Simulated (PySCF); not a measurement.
Molecule: `InChI=1S/C4H5Cl/c1-2-3-4-5/h1H,3-4H2`.

Cartesian coordinates in Å; atom numbers follow the order of the lines, from 1:
```xyz
10

C     2.352   -0.154    0.215
C     1.211   -0.201   -0.187
C    -0.177   -0.242   -0.629
C    -1.120    0.293    0.441
Cl   -2.811    0.237   -0.124
H     3.370   -0.118    0.558
H    -0.298    0.351   -1.550
H    -0.462   -1.276   -0.882
H    -1.055   -0.305    1.360
H    -0.886    1.337    0.688
```

Spin–spin couplings on one PBE0-D3(BJ)/def2-SVP geometry, PySCF 2.14.0 with density-fitted response routines, gas phase, non-relativistic, equivalent pairs averaged (without the spin–dipole term); isotopes ¹³C, ¹H; basis pcJ-1.

Problem. How do the couplings (Hz) change with the functional? Times are CPU seconds on shared hosts with different chips, so compare them loosely.

Solution. 
```
functional  functions  ¹J(C1,H6)  ¹J(C1,C2)  ¹J(C4,H9)  ¹J(C3,H7)  ¹J(C2,C3)  ¹J(C3,C4)  ²J(C2,H6)  core-s
       LDA        189      218.1      175.6      123.1      106.9       52.9       21.6       46.5     7.7
       PBE        189      252.8      187.0      146.5      129.2       64.6       31.6       50.7      11
       KT2        189      278.6      170.6      156.3      137.2       53.0       23.4       55.3      11
     B3LYP        189      273.8      198.7      160.1      141.5       73.5       38.6       52.3      18
      PBE0        189      259.4      193.2      151.8      134.0       71.3       37.4       49.8      11
     B97-2        189      249.2      193.2      144.6      126.9       70.3       36.3       47.4      11
 BHandHLYP        189      291.2      214.2      172.4      153.0       85.5       48.7       50.0      12
 CAM-B3LYP        189      269.3      197.4      157.5      139.1       73.0       38.9       53.1      15
``` Left out for a near triplet instability: HF/pcJ-1.

Hardware used for the timed runs behind this: one thread of Intel Xeon Platinum 8488C (where recorded). Some machines were shared with other jobs.
